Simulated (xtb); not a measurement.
These are GFN2-xTB in xtb values and carry that method's errors.

```
xtb start.xyz --ohess tight --gfn 2 --chrg 0 --uhf 0 --iterations 400

# start.xyz
5

Si    -0.000002    -0.000001     0.000001
H      0.220766     1.301543    -0.680050
H     -0.765487    -0.903252    -0.896323
H      1.310925    -0.618130     0.323442
H     -0.766203     0.219841     1.252930
```

Output:

```
[...]
   *** GEOMETRY OPTIMIZATION CONVERGED AFTER 4 ITERATIONS ***
  Final Singlepoint                |
           -------------------------------------------------

          ...................................................
          :                      SETUP                      :
          :.................................................:
          :  # basis functions                  14          :
          :  # atomic orbitals                  13          :
          :  # shells                            7          :
          :  # electrons                         8          :
          :  max. iterations                   400          :
          :  Hamiltonian                  GFN2-xTB          :
          :  restarted?                      false          :
          :  GBSA solvation                  false          :
          :  PC potential                    false          :
          :  electronic temp.          300.0000000     K    :
          :  accuracy                    1.0000000          :
          :  -> integral cutoff          0.2500000E+02      :
          :  -> integral neglect         0.1000000E-07      :
          :  -> SCF convergence          0.1000000E-05 Eh   :
          :  -> wf. convergence          0.1000000E-03 e    :
          :  Broyden damping             0.4000000          :
          :  net charge                          0          :
          :  unpaired electrons                  0          :
          ...................................................

 iter      E             dE          RMSdq      gap      omega  full diag
   1     -3.8017060 -0.380171E+01  0.129E-05    6.71       0.0  T
   2     -3.8017060 -0.577316E-14  0.762E-06    6.71    5869.7  T
   3     -3.8017060 -0.310862E-14  0.573E-07    6.71   77989.7  T

   *** convergence criteria satisfied after 3 iterations ***

         #    Occupation            Energy/Eh            Energy/eV
      -------------------------------------------------------------
         1        2.0000           -0.7084071             -19.2767
         2        2.0000           -0.4274147             -11.6305
         3        2.0000           -0.4274141             -11.6305
         4        2.0000           -0.4274135             -11.6305 (HOMO)
         5                         -0.1809531              -4.9240 (LUMO)
         6                         -0.1809524              -4.9240
         7                         -0.1809515              -4.9239
         8                         -0.0960521              -2.6137
         9                         -0.0960520              -2.6137
       ...                                ...                  ...
        13                          0.6748106              18.3625
      -------------------------------------------------------------
                  HL-Gap            0.2464604 Eh            6.7065 eV
             Fermi-level           -0.3041833 Eh           -8.2772 eV


         :::::::::::::::::::::::::::::::::::::::::::::::::::::
         ::                     SUMMARY                     ::
         :::::::::::::::::::::::::::::::::::::::::::::::::::::
         :: total energy              -3.763890840565 Eh    ::
         :: gradient norm              0.000171873109 Eh/a0 ::
         :: HOMO-LUMO gap              6.706527580386 eV    ::
         ::.................................................::
         :: SCC energy                -3.801705930175 Eh    ::
         :: -> isotropic ES            0.009519884511 Eh    ::
         :: -> anisotropic ES          0.003708481423 Eh    ::
         :: -> anisotropic XC          0.004264567049 Eh    ::
         :: -> dispersion             -0.001513929269 Eh    ::
         :: repulsion energy           0.037815089610 Eh    ::
         :: add. restraining           0.000000000000 Eh    ::
         :: total charge              -0.000000000000 e     ::
         :::::::::::::::::::::::::::::::::::::::::::::::::::::

           -------------------------------------------------
          |                Numerical Hessian                |
           -------------------------------------------------
step length          :   0.00500
SCC accuracy         :   0.30000
Hessian scale factor :   1.00000
frozen atoms in %    :   0.00000    0
RMS gradient         :   0.00017
estimated CPU  time      0.00 min
estimated wall time      0.00 min

writing file <hessian>.

 projected vibrational frequencies (cm⁻¹)
eigval :       -0.00    -0.00    -0.00     0.00     0.00     0.00
eigval :      792.12   792.14   792.21   803.77   803.77  2291.01
eigval :     2291.18  2291.20  2292.24
           -------------------------------------------------
          |                Property Printout                |
           -------------------------------------------------

    * Orbital Energies and Occupations

         #    Occupation            Energy/Eh            Energy/eV
      -------------------------------------------------------------
         1        2.0000           -0.7084071             -19.2767
         2        2.0000           -0.4274147             -11.6305
         3        2.0000           -0.4274141             -11.6305
         4        2.0000           -0.4274135             -11.6305 (HOMO)
         5                         -0.1809531              -4.9240 (LUMO)
         6                         -0.1809524              -4.9240
         7                         -0.1809515              -4.9239
         8                         -0.0960521              -2.6137
         9                         -0.0960520              -2.6137
        10                          0.4362374              11.8706
        11                          0.6748014              18.3623
        12                          0.6748062              18.3624
        13                          0.6748106              18.3625
      -------------------------------------------------------------
                  HL-Gap            0.2464604 Eh            6.7065 eV
             Fermi-level           -0.3041833 Eh           -8.2772 eV

     #   Z          covCN         q      C6AA      α(0)
     1  14 Si       3.676     0.433    98.976    19.062
     2   1 H        0.919    -0.108     5.865     3.788
     3   1 H        0.919    -0.108     5.865     3.788
     4   1 H        0.919    -0.108     5.865     3.788
     5   1 H        0.919    -0.108     5.865     3.788

 Mol. C6AA /au·bohr⁶  :        381.618217
 Mol. C8AA /au·bohr⁸  :      13765.537216
 Mol. α(0) /au        :         34.212324

Wiberg/Mayer (AO) data.
largest (>0.10) Wiberg bond orders for each atom

 ---------------------------------------------------------------------------
     #   Z sym  total        # sym  WBO       # sym  WBO       # sym  WBO
 ---------------------------------------------------------------------------
     1  14 Si   3.634 --     5 H    0.909     3 H    0.909     4 H    0.909
                             2 H    0.909
     2   1 H    0.988 --     1 Si   0.909
     3   1 H    0.988 --     1 Si   0.909
Molecule has the following symmetry elements: 4*(C3) 3*(C2) 3*(S4) 6*(sigma)
It seems to be the Td point group
     4   1 H    0.988 --     1 Si   0.909
     5   1 H    0.988 --     1 Si   0.909
 ---------------------------------------------------------------------------

Topologies differ in total number of bonds
Writing topology from bond orders to xtbtopo.mol

molecular dipole:
                 x           y           z       tot (Debye)
 q only:        0.000       0.000      -0.000
   full:        0.000       0.000      -0.000       0.000
molecular quadrupole (traceless):
                xx          xy          yy          xz          yz          zz
 q only:       -0.000       0.000      -0.000      -0.000       0.000       0.000
  q+dip:       -0.000      -0.000       0.000       0.000      -0.000      -0.000
   full:       -0.000      -0.000       0.000       0.000      -0.000      -0.000

           -------------------------------------------------
          |                Geometry Summary                 |
           -------------------------------------------------

      molecular mass/u    :       32.1172617
   center of mass at/Å    :        0.0000041       0.0000038      -0.0000026
  moments of inertia/u·Å² :        0.5736770E+01   0.5736804E+01   0.5736836E+01
rotational constants/cm⁻¹ :        0.2938523E+01   0.2938506E+01   0.2938490E+01

 * 4 selected distances

     #   Z          #   Z                                           value/Å
     1  14 Si       2   1 H                                       1.4609428 (max)
     1  14 Si       3   1 H                                       1.4609422
     1  14 Si       4   1 H                                       1.4609426
     1  14 Si       5   1 H                                       1.4609421 (min)

 * 1 distinct bonds (by element types)

   Z      Z             #   av. dist./Å        max./Å        min./Å
   1 H   14 Si          4     1.4609425     1.4609428     1.4609421

           -------------------------------------------------
          |               Frequency Printout                |
           -------------------------------------------------
 projected vibrational frequencies (cm⁻¹)
eigval :       -0.00    -0.00    -0.00     0.00     0.00     0.00
eigval :      792.12   792.14   792.21   803.77   803.77  2291.01
eigval :     2291.18  2291.20  2292.24
 reduced masses (amu)
   1: 10.81   2:  3.90   3: 13.50   4: 21.46   5:  6.60   6: 20.81   7:  3.30   8:  3.30
   9:  3.30  10:  1.01  11:  1.01  12:  2.11  13:  2.12  14:  2.12  15:  1.01
 IR intensities (km·mol⁻¹)
   1:  0.00   2:  0.00   3:  0.00   4:  0.00   5:  0.00   6:  0.00   7:391.16   8:391.03
   9:391.15  10:  0.01  11:  0.02  12:398.49  13:398.65  14:398.61  15:  1.06
 Raman intensities (Ä⁴*amu⁻¹)
   1:  0.00   2:  0.00   3:  0.00   4:  0.00   5:  0.00   6:  0.00   7:  0.00   8:  0.00
   9:  0.00  10:  0.00  11:  0.00  12:  0.00  13:  0.00  14:  0.00  15:  0.00
 output can be read by thermo (or use thermo option).
 writing <g98.out> molden fake output.
 recommended (thermochemical) frequency scaling factor: 1.0
           -------------------------------------------------
          |             Thermodynamic Functions             |
           -------------------------------------------------

td  symmetry found (for desy threshold:  0.10E+00) used in thermo

          ...................................................
          :                      SETUP                      :
          :.................................................:
          :  # frequencies                           9      :
          :  # imaginary freq.                       0      :
          :  linear?                             false      :
          :  only rotor calc.                    false      :
          :  symmetry                               td      :
          :  rotational number                      12      :
          :  scaling factor                  1.0000000      :
          :  rotor cutoff                   50.0000000 cm⁻¹ :
          :  imag. cutoff                  -20.0000000 cm⁻¹ :
          :.................................................:

    mode    ω/cm⁻¹     T·S(HO)/kcal·mol⁻¹    T·S(FR)/kcal·mol⁻¹   T·S(vib)
   ------------------------------------------------------------------------
   ------------------------------------------------------------------------

   temp. (K)  partition function   enthalpy   heat capacity  entropy
                                   cal/mol     cal/K/mol   cal/K/mol   J/K/mol
 298.15  VIB   1.11                  249.373      3.296      1.051
         ROT   87.5                  888.752      2.981     11.867
         INT   97.5                 1138.126      6.277     12.918
         TR   0.176E+27             1481.254      4.968     36.316
         TOT                        2619.3795    11.2449    49.2340   205.9950

       T/K    H(0)-H(T)+PV         H(T)/Eh          T*S/Eh         G(T)/Eh
   ------------------------------------------------------------------------
    298.15    0.417425E-02    0.341314E-01    0.233927E-01    0.107387E-01
   ------------------------------------------------------------------------

         :::::::::::::::::::::::::::::::::::::::::::::::::::::
         ::                  THERMODYNAMIC                  ::
         :::::::::::::::::::::::::::::::::::::::::::::::::::::
         :: total free energy          -3.753152141746 Eh   ::
         ::.................................................::
         :: total energy               -3.763890840565 Eh   ::
         :: zero point energy           0.029957111185 Eh   ::
         :: G(RRHO) w/o ZPVE           -0.019218412366 Eh   ::
         :: G(RRHO) contrib.            0.010738698819 Eh   ::
         :::::::::::::::::::::::::::::::::::::::::::::::::::::

optimized geometry written to: xtbopt.xyz

           -------------------------------------------------
          | TOTAL ENERGY               -3.763890840565 Eh   |
          | TOTAL ENTHALPY             -3.729759482441 Eh   |
          | TOTAL FREE ENERGY          -3.753152141746 Eh   |
          | GRADIENT NORM               0.000171872139 Eh/α |
          | HOMO-LUMO GAP               6.706527520407 eV   |
           -------------------------------------------------

------------------------------------------------------------------------
```

Cost: roughly 0.04 core-seconds.
